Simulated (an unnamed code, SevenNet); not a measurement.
# Volume per atom of chalcopyrite CuInS2 at several levels of theory

No measured value is used here.

```csv
level (code),value (Å³/atom)
SevenNet-l3i5 (SevenNet),21.73
LDA (unnamed code),___
BLYP (unnamed code),23.29
PBE (unnamed code),21.84
revPBE (unnamed code),22.43
PBE-D3(BJ) (unnamed code),___
rVV10 (unnamed code),22.09
r²SCAN (unnamed code),21.21
r²SCAN+rVV10 (unnamed code),___
```

### Question
Some entries are withheld; supply them.

### Answer

- LDA (unnamed code), value (Å³/atom): 20.11
- PBE-D3(BJ) (unnamed code), value (Å³/atom): 21.01
- r²SCAN+rVV10 (unnamed code), value (Å³/atom): 20.94

Cutoffs differ between the levels. The unnamed code's density-functional and Hartree–Fock values are scalar-relativistic unless marked +SOC, with PAW data made under PBE.

Machine-learned potentials (SevenNet-l3i5) are trained on DFT data, which may include these solids.
